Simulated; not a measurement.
The gradient vanishes at this geometry of OH2.

```xyz
3

O      0.0000     0.0000     0.0000
H      0.0000     0.0000     0.9358
H      0.0000     0.0000    -0.9358
```
Charge 0, spin multiplicity 1.

Q: Is this stationary point a minimum or a saddle point for frozen-core CCSD(T)/def2-TZVP, restricted? Give the evidence from the Hessian.

A: Saddle of order 2, 1709i, 1709i cm⁻¹. Harmonic wavenumbers (cm⁻¹): 1709i, 1709i, 4062, 4452. The lowest imaginary mode moves mainly H2, H3. Stepping along it and relaxing lowers the energy by 135.4 kJ/mol: the bonds are kept, in a shape that is bent, 105° (that point against this one: sorted bond angles differing by up to 75°), and the point group is then C2v (minimum).
